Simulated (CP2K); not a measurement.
# Si2H6S ((H3Si)2S) at AM1

Aim: the energy difference between two shapes of Si2H6S ((H3Si)2S) at AM1, from 2 runs. 

The results are computed with CP2K 2026.2.

**1. The molecule**

Si2H6S has 9 atoms, charge 0, and is taken as a singlet. The shape is that of a GFN2-xTB optimisation.

Bond lengths: Si1–S5 2.145 Å, S5–Si6 2.145 Å, Si1–H2 1.458 Å, Si1–H3 1.459 Å, Si1–H4 1.451 Å, Si6–H7 1.458 Å, Si6–H8 1.458 Å, Si6–H9 1.451 Å. Some angles: Si1–S5–Si6 104.1°, H2–Si1–S5 108.4°, H3–Si1–S5 108.4°, H4–Si1–S5 103.1°, S5–Si6–H7 108.4°, S5–Si6–H8 108.5°, S5–Si6–H9 103.2°, H2–Si1–H3 110.4°, H2–Si1–H4 113.0°, H3–Si1–H4 113.0°.

**2. Energy and gradient at AM1**

The input, mol.inp:

```
&GLOBAL
 PROJECT mol
 RUN_TYPE ENERGY_FORCE
 PRINT_LEVEL MEDIUM
&END GLOBAL

&FORCE_EVAL
 METHOD QS
 &DFT
  CHARGE 0
  MULTIPLICITY 1
  # Quickstep
  &QS
   METHOD AM1
   EPS_DEFAULT 1.0E-10
   &SE
    &COULOMB
     CUTOFF [angstrom] 50
     RC_RANGE [angstrom] 0
    &END COULOMB
    &EXCHANGE
     CUTOFF [angstrom] 50
     RC_RANGE [angstrom] 0
    &END EXCHANGE
   &END SE
  &END QS
  # no periodic images
  &POISSON
   PERIODIC NONE
   POISSON_SOLVER ANALYTIC
  &END POISSON
  # self-consistent field
  &SCF
   SCF_GUESS ATOMIC
   EPS_SCF 1.0E-06
   MAX_SCF 30
   &OT ON
    MINIMIZER DIIS
    PRECONDITIONER FULL_SINGLE_INVERSE
   &END OT
   &OUTER_SCF
    EPS_SCF 1.0E-06
    MAX_SCF 8
   &END OUTER_SCF
  &END SCF
  &PRINT
   &MOMENTS
    PERIODIC F
    REFERENCE COM
    MAX_MOMENT 1
   &END MOMENTS
   &MO_CUBES
    NLUMO 3
    NHOMO -1
    WRITE_CUBE F
   &END MO_CUBES
   &HIRSHFELD OFF
   &END HIRSHFELD
  &END PRINT
 &END DFT
 # atoms, cell and kinds
 &SUBSYS
  &CELL
   ABC [angstrom] 12.2 12.7 11.1
   PERIODIC NONE
  &END CELL
  &COORD
   Si     7.511290     5.421620     5.974705
   H      8.028200     6.221700     7.078765
   H      8.207980     5.753700     4.737075
   H      7.507240     3.998440     6.258545
   S      5.429340     5.875180     5.724535
   Si     5.405060     7.965670     5.244075
   H      6.173740     8.165920     4.021235
   H      6.008690     8.701560     6.349095
   H      3.992020     8.250300     5.078705
  &END COORD
 &END SUBSYS
 &PRINT
  &FORCES ON
  &END FORCES
 &END PRINT
&END FORCE_EVAL
```

Run with:

```bash
$ OMP_NUM_THREADS=1 cp2k.psmp mol.inp > mol.out
```

The log of the run (excerpt; [...] marks lines left out):

```text
CP2K| version string:                                       CP2K version 2026.2
[...]
 GLOBAL| Method name                                                        CP2K
[...]
 GLOBAL| Run type                                                   ENERGY_FORCE
[...]
                             - Atoms:                                          9
[...]
                             - Spherical basis functions:                     18
[...]
 Number of electrons:                                                         20
[...]
     1 OT DIIS     0.80E-01    0.0     0.22496080       -13.8262769104 -1.38E+01
[...]
    13 OT DIIS     0.80E-01    0.0     0.00000099       -16.3062973481 -2.98E-10
  *** SCF run converged in    13 steps ***
  Core-core repulsion energy [eV]:                            839.74836691564656
  Core Hamiltonian energy [eV]:                              -657.57492751086261
  Two-electron integral energy [eV]:                        -1251.78071164484618
  Electronic energy [eV]:                                   -1283.46528333328570
  Total energy [eV]:                                         -443.71691641763914
  Atomic reference energy [eV]:                               443.95022334601674
  Heat of formation [kcal/mol]:                                 5.38018600763629
[...]
 SE_DIPOLE| Moment [Debye]         -1.85255984      -1.47154028       0.21043069
 SE_DIPOLE| Derivative [a.u.]       0.00000000       0.00000000       0.00000000
 *** WARNING in qs_scf_post_se.F:140 :: Printing of MO cube files not ***
 *** implemented for Semi-Empirical method.                           ***
 ENERGY| Total FORCE_EVAL ( QS ) energy [hartree]            -16.306297348127160
 FORCES| Atomic forces [hartree/bohr]
 FORCES|   Atom     x               y               z               |f|
 FORCES|      1  2.41923213E-02 -2.79105985E-03  2.32618573E-03   2.44636376E-02
 FORCES|      2  3.86680274E-03 -9.81204111E-04  1.09343350E-03   4.13648665E-03
 FORCES|      3  3.87173297E-03 -1.23109982E-03  5.21279306E-05   4.06308261E-03
 FORCES|      4  3.65942414E-03 -4.09407533E-03  1.13059703E-03   5.60634350E-03
 FORCES|      5 -3.38322421E-02 -2.69686571E-02  3.77811011E-03   4.34304408E-02
 FORCES|      6  2.28425749E-03  2.38256003E-02 -5.21122550E-03   2.44955900E-02
 FORCES|      7 -2.43535471E-04  3.84196549E-03 -1.51094006E-03   4.13557109E-03
 FORCES|      8 -3.56387851E-04  4.03748214E-03 -4.09761995E-04   4.07384085E-03
 FORCES|      9 -3.44237322E-03  4.36104829E-03 -1.24852674E-03   5.69451443E-03
 FORCES| Sum    -2.77555756E-16 -1.04083409E-16  4.16333634E-17
 FORCES| Total atomic force                                       2.99339090E-16
[...]
```

Run time: 0.58 s. Hardware: 1 thread of Arm Neoverse V1, shared host.

**3. The distorted shape at the same level**

The input, run.inp:

```
&FORCE_EVAL
    METHOD QUICKSTEP
    &DFT
        CHARGE 0
        MULTIPLICITY 1
        # Quickstep
        &QS
            METHOD AM1
            EPS_DEFAULT 1.0E-10
            &SE
                &COULOMB
                    CUTOFF [angstrom] 50
                    RC_RANGE [angstrom] 0
                &END
                &EXCHANGE
                    CUTOFF [angstrom] 50
                    RC_RANGE [angstrom] 0
                &END
            &END
        &END
        &POISSON
            PERIODIC NONE
            POISSON_SOLVER ANALYTIC
        &END
        # SCF settings
        &SCF
            SCF_GUESS ATOMIC
            EPS_SCF 1.0E-06
            MAX_SCF 30
            &OT ON
                MINIMIZER DIIS
                PRECONDITIONER FULL_SINGLE_INVERSE
            &END
            &OUTER_SCF
                EPS_SCF 1.0E-06
                MAX_SCF 8
            &END
        &END
        # extra output
        &PRINT
            &MOMENTS
                PERIODIC F
                REFERENCE COM
                MAX_MOMENT 1
            &END
            &MO_CUBES
                NLUMO 3
                NHOMO -1
                WRITE_CUBE F
            &END
            &HIRSHFELD OFF
            &END
        &END
    &END
    # atoms, cell and kinds
    &SUBSYS
        &CELL
            ABC [angstrom] 12.2 12.8 11.1
            PERIODIC NONE
        &END
        &COORD
            Si     7.562523     5.448086     5.920847
            H      7.905253     6.334792     7.076449
            H      8.223930     5.950543     4.578833
            H      7.336103     3.991338     6.123508
            S      5.241956     5.924239     5.695864
            Si     5.342910     8.048726     5.153951
            H      6.241015     8.269880     4.023551
            H      6.000173     8.808662     6.400737
            H      3.976070     8.328458     5.005255
        &END
    &END
    &PRINT
        &FORCES ON
        &END
    &END
&END

&GLOBAL
    PROJECT run
    RUN_TYPE ENERGY_FORCE
    PRINT_LEVEL MEDIUM
&END
```

Run with:

```bash
$ OMP_NUM_THREADS=1 cp2k.psmp -i run.inp > run.out 2>&1
```

The log of the run (excerpt; [...] marks lines left out):

```text
CP2K| version string:                                       CP2K version 2026.2
[...]
 GLOBAL| Method name                                                        CP2K
[...]
 GLOBAL| Run type                                                   ENERGY_FORCE
[...]
                             - Atoms:                                          9
[...]
                             - Spherical basis functions:                     18
[...]
 Number of electrons:                                                         20
[...]
     1 OT DIIS     0.80E-01    0.0     0.21577449       -13.9026145246 -1.39E+01
[...]
    13 OT DIIS     0.80E-01    0.0     0.00000094       -16.2955820520 -3.62E-10
  *** SCF run converged in    13 steps ***
  Core-core repulsion energy [eV]:                            814.10983988334249
  Core Hamiltonian energy [eV]:                              -658.01225095759139
  Two-electron integral energy [eV]:                        -1199.04585461892179
  Electronic energy [eV]:                                   -1257.53517826705229
  Total energy [eV]:                                         -443.42533838370974
  Atomic reference energy [eV]:                               443.95022334601674
  Heat of formation [kcal/mol]:                                12.10413573853260
[...]
 ENERGY| Total FORCE_EVAL ( QS ) energy [hartree]            -16.295582052045763
 FORCES| Atomic forces [hartree/bohr]
 FORCES|   Atom     x               y               z               |f|
 FORCES|      1 -1.47806583E-02  1.57294667E-02 -1.99173969E-02   2.93698261E-02
 FORCES|      2  3.24729791E-03 -1.22179501E-02 -9.48272962E-03   1.58033353E-02
 FORCES|      3 -1.12399426E-02 -1.46285525E-02  3.09679105E-02   3.60463915E-02
 FORCES|      4  1.13318658E-02  9.81075827E-03 -3.99182654E-04   1.49940491E-02
 FORCES|      5  1.47119051E-02 -2.18825211E-02  3.76210012E-03   2.66352826E-02
 FORCES|      6  3.63317063E-02  2.53300130E-02  3.14610113E-02   5.43267675E-02
 FORCES|      7 -3.18644742E-03  1.89148090E-03 -1.36987751E-03   3.95065964E-03
 FORCES|      8 -1.67957507E-02 -1.49044622E-02 -2.97741275E-02   3.72926119E-02
 FORCES|      9 -1.96199759E-02  1.08717670E-02 -5.24770784E-03   2.30364323E-02
 FORCES| Sum     1.94289029E-16 -1.35308431E-16 -5.55111512E-17
 FORCES| Total atomic force                                       2.43183236E-16
[...]
```

Run time: 0.58 s. Hardware: 1 thread of Arm Neoverse V1, shared host.

**4. What came out**

Level: AM1.

| quantity | value |
| --- | --- |
| first shape: total energy | -16.30630 Eh |
| first shape: dipole moment | 2.38 D |
| first shape: heat of formation at this unrelaxed shape | 5.4 kcal/mol |
| first shape: largest force on an atom | 2.233 eV/Å |
| distorted shape: total energy | -16.29558 Eh |
| distorted shape: dipole moment | 3.10 D |
| distorted shape: heat of formation at this unrelaxed shape | 12.1 kcal/mol |
| distorted shape: largest force on an atom | 2.794 eV/Å |
| energy change with the atoms displaced | 0.292 eV |

In words: With the atoms displaced the energy rises by 0.29 eV (6.7 kcal/mol). The first shape isn't relaxed at this level, so the change isn't measured from a minimum. The largest force (first shape) is 2.23 eV/Å: the shape isn't a stationary point for this species at this level.
